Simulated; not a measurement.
# Molecular dynamics of CH$_{4}$BCl

input.yaml

```yaml
crystal:
  periodic: [false, false, false]
  atoms:
    - { symbol: B, position_ang: [-0.4902, 0.3774, -0.3798] }
    - { symbol: H, position_ang: [-0.7766, -1.0245, -0.8666] }
    - { symbol: C, position_ang: [0.3871, -0.0059, 0.7056] }
    - { symbol: H, position_ang: [0.077, -0.779, -0.4288] }
    - { symbol: Cl, position_ang: [-0.5242, 1.64, -1.5532] }
    - { symbol: H, position_ang: [0.2519, -0.8837, 1.3228] }
    - { symbol: H, position_ang: [1.075, 0.6758, 1.2] }
magnetization:
  spin_polarized: true
basis:
  gaussian: { orbitals: "6-31G*" }
hamiltonian:
  xc: b3lyp
md:
  timestep: 0.5
  n_steps: 150
  ensemble: nve
  temperature: 100.0
  initial_velocities: maxwell_boltzmann
  seed: 940267
```

Run as:

```bash
$ dft run input.yaml --threads 1 --pin off --max-ram 2048MiB --backend cpu --events-out ev --progress --plain --runs-dir out
```

It starts from a rough guess of a transition structure, not a stationary point.

Output, in part (one step line in 6, the closing report, with atoms numbered from 0):

```
md step     0: t =     0.00 fs  T =   100.0 K  F+E_penalty+E_count = -14298.92082638 eV  E_kin = 0.064630 eV  conserved = -14298.85619638 eV  (28 SCF iters)
md step     6: t =     3.00 fs  T =   588.3 K  F+E_penalty+E_count = -14299.23652550 eV  E_kin = 0.380219 eV  conserved = -14298.85630663 eV  (27 SCF iters)
md step    12: t =     6.00 fs  T =  2131.3 K  F+E_penalty+E_count = -14300.23456847 eV  E_kin = 1.377446 eV  conserved = -14298.85712239 eV  (26 SCF iters)
md step    18: t =     9.00 fs  T =  3901.7 K  F+E_penalty+E_count = -14301.38140651 eV  E_kin = 2.521666 eV  conserved = -14298.85974042 eV  (26 SCF iters)
md step    24: t =    12.00 fs  T =  4185.6 K  F+E_penalty+E_count = -14301.56679902 eV  E_kin = 2.705147 eV  conserved = -14298.86165216 eV  (26 SCF iters)
md step    30: t =    15.00 fs  T =  2807.9 K  F+E_penalty+E_count = -14300.67082929 eV  E_kin = 1.814759 eV  conserved = -14298.85607073 eV  (26 SCF iters)
md step    36: t =    18.00 fs  T =  3124.4 K  F+E_penalty+E_count = -14300.87799779 eV  E_kin = 2.019277 eV  conserved = -14298.85872101 eV  (26 SCF iters)
md step    42: t =    21.00 fs  T =  3474.2 K  F+E_penalty+E_count = -14301.10858863 eV  E_kin = 2.245361 eV  conserved = -14298.86322785 eV  (26 SCF iters)
md step    48: t =    24.00 fs  T =  2221.1 K  F+E_penalty+E_count = -14300.29456358 eV  E_kin = 1.435526 eV  conserved = -14298.85903755 eV  (26 SCF iters)
md step    54: t =    27.00 fs  T =  1383.3 K  F+E_penalty+E_count = -14299.75244596 eV  E_kin = 0.894039 eV  conserved = -14298.85840743 eV  (26 SCF iters)
md step    60: t =    30.00 fs  T =  1389.7 K  F+E_penalty+E_count = -14299.75325218 eV  E_kin = 0.898173 eV  conserved = -14298.85507948 eV  (28 SCF iters)
md step    66: t =    33.00 fs  T =  3273.6 K  F+E_penalty+E_count = -14300.97914629 eV  E_kin = 2.115702 eV  conserved = -14298.86344465 eV  (26 SCF iters)
md step    72: t =    36.00 fs  T =  3401.0 K  F+E_penalty+E_count = -14301.05795996 eV  E_kin = 2.198072 eV  conserved = -14298.85988749 eV  (26 SCF iters)
md step    78: t =    39.00 fs  T =  3171.8 K  F+E_penalty+E_count = -14300.90921566 eV  E_kin = 2.049911 eV  conserved = -14298.85930417 eV  (26 SCF iters)
md step    84: t =    42.00 fs  T =  3123.8 K  F+E_penalty+E_count = -14300.87797065 eV  E_kin = 2.018925 eV  conserved = -14298.85904557 eV  (26 SCF iters)
md step    90: t =    45.00 fs  T =  3373.1 K  F+E_penalty+E_count = -14301.04256168 eV  E_kin = 2.180011 eV  conserved = -14298.86255037 eV  (25 SCF iters)
md step    96: t =    48.00 fs  T =  2795.2 K  F+E_penalty+E_count = -14300.66545172 eV  E_kin = 1.806539 eV  conserved = -14298.85891319 eV  (26 SCF iters)
md step   102: t =    51.00 fs  T =  2769.0 K  F+E_penalty+E_count = -14300.64866585 eV  E_kin = 1.789617 eV  conserved = -14298.85904895 eV  (26 SCF iters)
md step   108: t =    54.00 fs  T =  2905.7 K  F+E_penalty+E_count = -14300.73635819 eV  E_kin = 1.877979 eV  conserved = -14298.85837884 eV  (26 SCF iters)
md step   114: t =    57.00 fs  T =  3069.0 K  F+E_penalty+E_count = -14300.84824941 eV  E_kin = 1.983518 eV  conserved = -14298.86473112 eV  (26 SCF iters)
md step   120: t =    60.00 fs  T =  1257.9 K  F+E_penalty+E_count = -14299.66653223 eV  E_kin = 0.812966 eV  conserved = -14298.85356593 eV  (28 SCF iters)
md step   126: t =    63.00 fs  T =  2277.3 K  F+E_penalty+E_count = -14300.33337041 eV  E_kin = 1.471812 eV  conserved = -14298.86155804 eV  (27 SCF iters)
md step   132: t =    66.00 fs  T =  2786.1 K  F+E_penalty+E_count = -14300.65838225 eV  E_kin = 1.800638 eV  conserved = -14298.85774381 eV  (26 SCF iters)
md step   138: t =    69.00 fs  T =  3662.2 K  F+E_penalty+E_count = -14301.22790238 eV  E_kin = 2.366903 eV  conserved = -14298.86099984 eV  (26 SCF iters)
md step   144: t =    72.00 fs  T =  2981.8 K  F+E_penalty+E_count = -14300.78581948 eV  E_kin = 1.927134 eV  conserved = -14298.85868543 eV  (26 SCF iters)
md step   150: t =    75.00 fs  T =  2903.3 K  F+E_penalty+E_count = -14300.73623005 eV  E_kin = 1.876413 eV  conserved = -14298.85981716 eV  (27 SCF iters)
Total energy: -14300.73641628 eV, -525.5423699110 hartree
Atom 0 at    -0.701735     0.302647    -0.262756 Å, force    -3.773863     2.840499    -4.186036 eV/Å
Atom 1 at    -1.772372     0.028227     0.059852 Å, force    -1.345084    -0.182627    -0.469231 eV/Å
Atom 2 at     0.340402    -0.003750     0.584751 Å, force     6.851405    -4.282079     1.500453 eV/Å
Atom 3 at     1.195824     0.550179     0.340193 Å, force     1.111941     2.796471     0.869102 eV/Å
Atom 4 at    -0.443790     1.617251    -1.578903 Å, force    -0.434795    -1.277423     0.662738 eV/Å
Atom 5 at     1.159784    -0.843681     0.331040 Å, force    -2.561090     0.044406     0.252714 eV/Å
Atom 6 at     0.041130    -0.170024     1.585050 Å, force     0.151485     0.060752     1.370260 eV/Å
Dipole moment:     0.239595    -0.351202     0.359436 e Å
```

All steps were run. The conserved energy stayed within 1.2 meV per atom of its start (net change -0.52 meV per atom), so the integration is sound. The system heated up, since it started high on the potential surface and ran downhill. A run of 0.075 ps of so small a system gives no equilibrium averages. The orbitals stay closed-shell, which can raise the energy where a bond breaks towards radicals; this wasn't checked here.

The step under study would form H2–H4 and break B1–H2, C3–H4. These pairs go: H2–H4 0.99 → 3.03 Å, B1–H2 1.51 → 1.15 Å, C3–H4 1.41 → 1.05 Å. In the last frame they stand as before the step (other bonds may differ from the relaxed reactants and products). Also parted: B1–H4 1.29 → 2.01 Å. It ends as one piece, CH4BCl. Pairs count as bonded within 1.25 times the sum of covalent radii (0.12 Å more for H–H).

Last frame:

```xyz
7
Properties=species:S:1:pos:R:3
B -0.702 0.303 -0.263
H -1.772 0.028 0.060
C 0.340 -0.004 0.585
H 1.196 0.550 0.340
Cl -0.444 1.617 -1.579
H 1.160 -0.844 0.331
H 0.041 -0.170 1.585
```

The run took 5.3 min on 1 thread of Arm Neoverse V2, with other jobs on the host, peak memory 0.13 GiB.
